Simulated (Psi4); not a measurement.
# C2H3F (SMILES C=CF): M06-2X/cc-pVDZ (density fitting with cc-pvtz-jkfit, sweep point 4), part 2 of 2

Psi4 1.11. Earlier steps stand in the parts before.

## (3) The doublet cation

Contents of input.in:

```
memory 1.6 GB

molecule {
  1 2
  C     -1.01327115     0.14437508    -0.83677073
  C      0.92596580    -0.03080254     0.71167086
  F      1.82585338    -2.25330943     1.50327713
  H     -1.97268510    -1.51801700    -1.54315035
  H     -1.66333693     1.99196031    -1.41672768
  H      1.97684250     1.54466213     1.49420645
  units au
  symmetry c1
}

set globals {
  basis                cc-pVDZ
  reference            uks
  puream               true
  scf_type             df
  dft_radial_points    99
  dft_spherical_points 590
  df_basis_scf         cc-pvtz-jkfit
  maxiter              150
}

energy('m06-2x')
print_variables()
```

Command:

```bash
psi4 -i input.in -o input.out -n 1
```

input.out:

```text
Psi4 1.11 release

   => Loading Basis Set <=

    Name: CC-PVDZ
    Role: ORBITAL
    Keyword: BASIS

         ---------------------------------------------------------
                                   SCF
                              UKS Reference
                        1 Threads,   1525 MiB Core
         ---------------------------------------------------------

  ==> Geometry <==

    Molecular point group: c1
    Full point group: C1

    Geometry (in Bohr), charge = 1, multiplicity = 2:

       Center              X                  Y                   Z               Mass
    ------------   -----------------  -----------------  -----------------  -----------------
         C           -1.707907548492     1.000750589203    -1.392626488200    12.000000000000
         C            0.231329401508     0.825572969203     0.155815101800    12.000000000000
         F            1.131216981508    -1.396933920797     0.947421371800    18.998403162730
         H           -2.667321498492    -0.661641490797    -2.099006108200     1.007825032230
         H           -2.357973328492     2.848335819203    -1.972583438200     1.007825032230
         H            1.282206101508     2.401037639203     0.938350691800     1.007825032230

  Running in c1 symmetry.

  Rotational constants: A =      2.20261  B =      0.35701  C =      0.30722 [cm^-1]
  Rotational constants: A =  66032.71639  B =  10702.89473  C =   9210.08124 [MHz]
  Nuclear repulsion =   67.793297876399720

  Charge       = 1
  Multiplicity = 2
  Electrons    = 23
  Nalpha       = 12
  Nbeta        = 11

  ==> Algorithm <==

  SCF Algorithm Type is DF.
  DIIS enabled.
  MOM disabled.
  Fractional occupation disabled.
  Guess Type is SAD.
  Energy threshold   = 1.00e-06
  Density threshold  = 1.00e-06
  Integral threshold = 1.00e-12

  ==> Primary Basis <==

  Basis Set: CC-PVDZ
    Blend: CC-PVDZ
    Number of shells: 27
    Number of basis functions: 57
    Number of Cartesian functions: 60
    Spherical Harmonics?: true
    Max angular momentum: 2

  ==> DFT Potential <==

   => LibXC <=

    Version 7.1.2

   => Composite Functional: M06-2X <=

    Deriv               =              1
    GGA                 =           TRUE
    Meta                =           TRUE

    Exchange Hybrid     =           TRUE
    MP2 Hybrid          =          FALSE

   => Exchange Functionals <=

    1.0000   XC_HYB_MGGA_X_M06_2X

   => Exact (HF) Exchange <=

    0.5400               HF

   => Correlation Functionals <=

    1.0000   XC_MGGA_C_M06_2X

   => LibXC Density Thresholds  <==

    XC_MGGA_C_M06_2X:  1.00E-12
    XC_HYB_MGGA_X_M06_2X:  1.00E-15

   => Molecular Quadrature <=

    Radial Scheme          =       TREUTLER
    Pruning Scheme         =           NONE
    Nuclear Scheme         =       TREUTLER

    Blocking Scheme        =         OCTREE
    BS radius alpha        =              1
    Pruning alpha          =              1
    Radial Points          =             99
    Spherical Points       =            590
    Total Points           =         334505
    Total Blocks           =           2439
    Max Points             =            256
    Max Functions          =             57
    Weights Tolerance      =       1.00E-15

   => Loading Basis Set <=

    Name: CC-PVTZ-JKFIT
    Role: JKFIT
    Keyword: DF_BASIS_SCF

  ==> Integral Setup <==

  DFHelper Memory: AOs need 0.009 GiB; user supplied 0.009 GiB.
  SCF_SUBTYPE=INCORE selected. In-core MEM_DF algorithm will be used.
  Using in-core AOs.

  ==> MemDFJK: Density-Fitted J/K Matrices <==

    J tasked:                   Yes
    K tasked:                   Yes
    wK tasked:                   No
    Memory [MiB]:                 9
    Algorithm:                 Core
    Schwarz Cutoff:           1E-12
    Mask sparsity (%):       0.0000
    Fitting Condition:        1E-10

   => Auxiliary Basis Set <=

  Basis Set: CC-PVTZ-JKFIT
    Blend: CC-PVTZ-JKFIT
    Number of shells: 105
    Number of basis functions: 327
    Number of Cartesian functions: 393
    Spherical Harmonics?: true
    Max angular momentum: 4

  Cached 50.0% of DFT collocation blocks in 0.626 [GiB].

  Minimum eigenvalue in the overlap matrix is 3.7155228709E-03.
  Reciprocal condition number of the overlap matrix is 8.1552698081E-04.
    Using symmetric orthogonalization.

  ==> Pre-Iterations <==

  SCF Guess: Superposition of Atomic Densities via on-the-fly atomic UHF (no occupation information).

   -------------------------
    Irrep   Nso     Nmo
   -------------------------
     A         57      57
   -------------------------
    Total      57      57
   -------------------------

  ==> Iterations <==

                           Total Energy        Delta E     RMS |[F,P]|

   @DF-UKS iter SAD:  -177.26287954412282   -1.77263e+02   0.00000e+00
   @DF-UKS iter   1:  -177.34340691350027   -8.05274e-02   4.36654e-03 ADIIS/DIIS
   @DF-UKS iter   2:  -177.36081211677779   -1.74052e-02   3.36761e-03 ADIIS/DIIS
   @DF-UKS iter   3:  -177.37737719975769   -1.65651e-02   7.12991e-04 ADIIS/DIIS
   @DF-UKS iter   4:  -177.37800361481536   -6.26415e-04   4.27360e-04 ADIIS/DIIS
   @DF-UKS iter   5:  -177.37823127892352   -2.27664e-04   7.89847e-05 DIIS
   @DF-UKS iter   6:  -177.37826632883241   -3.50499e-05   5.30814e-05 DIIS
   @DF-UKS iter   7:  -177.37828002228383   -1.36935e-05   1.99921e-05 DIIS
   @DF-UKS iter   8:  -177.37828276437995   -2.74210e-06   5.91534e-06 DIIS
   @DF-UKS iter   9:  -177.37828299657676   -2.32197e-07   1.11501e-06 DIIS
   @DF-UKS iter  10:  -177.37828300293179   -6.35504e-09   3.21525e-07 DIIS
  Energy and wave function converged.

  ==> Post-Iterations <==

   Electrons on quadrature grid:
      Nalpha   =   11.9999999989 ; deviation = -1.109e-09
      Nbeta    =   11.0000000045 ; deviation = 4.493e-09
      Ntotal   =   23.0000000034 ; deviation = 3.384e-09

   @Spin Contamination Metric:   3.663971320E-03
   @S^2 Expected:                7.500000000E-01
   @S^2 Observed:                7.536639713E-01
   @S   Expected:                5.000000000E-01
   @S   Observed:                5.000000000E-01

    Orbital Energies [Eh]
    ---------------------

    Alpha Occupied:

       1A    -25.582839     2A    -10.982656     3A    -10.904239
       4A     -1.676611     5A     -1.223755     6A     -1.003279
       7A     -0.919831     8A     -0.876994     9A     -0.866779
      10A     -0.785256    11A     -0.751328    12A     -0.674676

    Alpha Virtual:

      13A     -0.265823    14A     -0.123399    15A     -0.097014
      16A     -0.076451    17A     -0.015548    18A      0.087798
      19A      0.188917    20A      0.219335    21A      0.248224
      22A      0.278776    23A      0.318093    24A      0.326232
      25A      0.435339    26A      0.459405    27A      0.539792
      28A      0.639977    29A      0.681800    30A      0.732907
      31A      0.753168    32A      0.863555    33A      0.947772
      34A      1.069517    35A      1.109114    36A      1.148793
      37A      1.247815    38A      1.320268    39A      1.320708
      40A      1.352839    41A      1.378020    42A      1.433768
      43A      1.590446    44A      1.645541    45A      1.670993
      46A      1.729390    47A      1.892958    48A      1.999997
      49A      2.094723    50A      2.204619    51A      2.395690
      52A      2.631058    53A      3.364887    54A      3.387605
      55A      3.554853    56A      3.760047    57A      3.916888

    Beta Occupied:

       1A    -25.577917     2A    -10.981019     3A    -10.901319
       4A     -1.663096     5A     -1.188254     6A     -0.989793
       7A     -0.910289     8A     -0.866859     9A     -0.814578
      10A     -0.778280    11A     -0.746245

    Beta Virtual:

      12A     -0.433204    13A     -0.201661    14A     -0.113850
      15A     -0.092711    16A     -0.068665    17A     -0.013926
      18A      0.092307    19A      0.201546    20A      0.213773
      21A      0.256514    22A      0.293750    23A      0.323923
      24A      0.333611    25A      0.449379    26A      0.479530
      27A      0.554758    28A      0.674845    29A      0.684413
      30A      0.748284    31A      0.764961    32A      0.887696
      33A      0.954576    34A      1.104071    35A      1.123111
      36A      1.158443    37A      1.264593    38A      1.333010
      39A      1.347103    40A      1.365991    41A      1.400030
      42A      1.450081    43A      1.610004    44A      1.664393
      45A      1.706511    46A      1.744673    47A      1.909560
      48A      2.019643    49A      2.102022    50A      2.229034
      51A      2.429058    52A      2.668228    53A      3.377296
      54A      3.400347    55A      3.564971    56A      3.766008
      57A      3.924221

    Final Occupation by Irrep:
              A
    DOCC [    11 ]
    SOCC [     1 ]
    NA   [    12 ]
    NB   [    11 ]

  @DF-UKS Final Energy:  -177.37828300293179

   => Energetics <=

    Nuclear Repulsion Energy =             67.7932978763997198
    One-Electron Energy =                -369.9393563511166576
    Two-Electron Energy =                 135.3378619477656741
    DFT Exchange-Correlation Energy =     -10.5700864759805402
    Empirical Dispersion Energy =           0.0000000000000000
    VV10 Nonlocal Energy =                  0.0000000000000000
    Total Energy =                       -177.3782830029317950

  UHF NO Occupations:
  HONO-2 :   10  A 1.9995419
  HONO-1 :   11  A 1.9991721
  HONO-0 :   12  A 1.0000000
  LUNO+0 :   13  A 0.0008279
  LUNO+1 :   14  A 0.0004581
  LUNO+2 :   15  A 0.0003224
  LUNO+3 :   16  A 0.0001374

Computation Completed

Properties will be evaluated at   0.000000,   0.000000,   0.000000 [a0]

Properties computed using the SCF density matrix

 Multipole Moments:

 ------------------------------------------------------------------------------------
     Multipole            Electronic (a.u.)      Nuclear  (a.u.)        Total (a.u.)
 ------------------------------------------------------------------------------------

 L = 1.  Multiply by 2.5417464519 to convert [e a0] to [Debye]
 Dipole X            :          1.5875371           -2.4216048           -0.8340677
 Dipole Y            :         -1.7405270            2.9732680            1.2327410
 Dipole Z            :          1.3218990           -2.0273148           -0.7054159
 Magnitude           :                                                    1.6470977

 ------------------------------------------------------------------------------------

	total time  =         19 seconds =       0.32 minutes

  Variable Map:
  ----------------------------------------------------------------------------
  "CURRENT ENERGY"              =>    -177.378283002932
  "CURRENT REFERENCE ENERGY"    =>    -177.378283002932
  "DD SOLVATION ENERGY"         =>       0.000000000000
  "DFT FUNCTIONAL TOTAL ENERGY" =>    -177.378283002932
  "DFT TOTAL ENERGY"            =>    -177.378283002932
  "DFT VV10 ENERGY"             =>       0.000000000000
  "DFT XC ENERGY"               =>     -10.570086475981
  "GRID ELECTRONS ALPHA"        =>      11.999999998891
  "GRID ELECTRONS BETA"         =>      11.000000004493
  "GRID ELECTRONS TOTAL"        =>      23.000000003384
  "NUCLEAR REPULSION ENERGY"    =>      67.793297876400
  "ONE-ELECTRON ENERGY"         =>    -369.939356351117
  "PCM POLARIZATION ENERGY"     =>       0.000000000000
  "PE ENERGY"                   =>       0.000000000000
  "SCF ITERATION ENERGY"        =>    -177.378283002932
  "SCF ITERATIONS"              =>      10.000000000000
  "SCF TOTAL ENERGY"            =>    -177.378283002932
  "TWO-ELECTRON ENERGY"         =>     135.337861947766
  "XC GRID RADIAL POINTS"       =>      99.000000000000
  "XC GRID SPHERICAL POINTS"    =>     590.000000000000
  "XC GRID TOTAL POINTS"        =>  334505.000000000000

  Array Variable Map:
  ----------------------------------------------------------------------------
  "CURRENT DIPOLE"              =>      -0.834067693178 ... -0.705415876232 1 by 3
  "SCF DIPOLE"                  =>      -0.834067693178 ... -0.705415876232 1 by 3
  "SCF TOTAL ENERGIES"          =>    -177.262879544123 ... -177.378283002932 1 by 11

    Psi4 run time: 0:00:18.71
```

It took 20 s on 1 thread of Intel Xeon Platinum 8488C (Sapphire Rapids), shared host; peak memory 0.89 GiB.

## (4) Outcome

What follows sums up all 2 parts.

At M06-2X/cc-pVDZ (density fitting with cc-pvtz-jkfit, sweep point 4):

| quantity | value |
| --- | --- |
| singlet C2H3F: total energy | -177.76004 Eh |
| singlet C2H3F: dipole moment | 1.31 D |
| singlet C2H3F: HOMO energy | -8.83 eV |
| singlet C2H3F: LUMO energy | 1.65 eV |
| singlet C2H3F: HOMO–LUMO gap | 10.48 eV |
| doublet cation: total energy | -177.37828 Eh |
| doublet cation: HOMO energy (highest over α and β) | -18.36 eV |
| doublet cation: LUMO energy (lowest over α and β) | -11.79 eV |
| doublet cation: ⟨S²⟩ | 0.754 |
| vertical ionisation energy (to the doublet cation) | 10.388 eV |

In words: The vertical ionisation energy comes to 10.39 eV (240 kcal/mol). −ε(HOMO) before ionisation, 8.83 eV, is 1.56 eV below this ionisation energy.
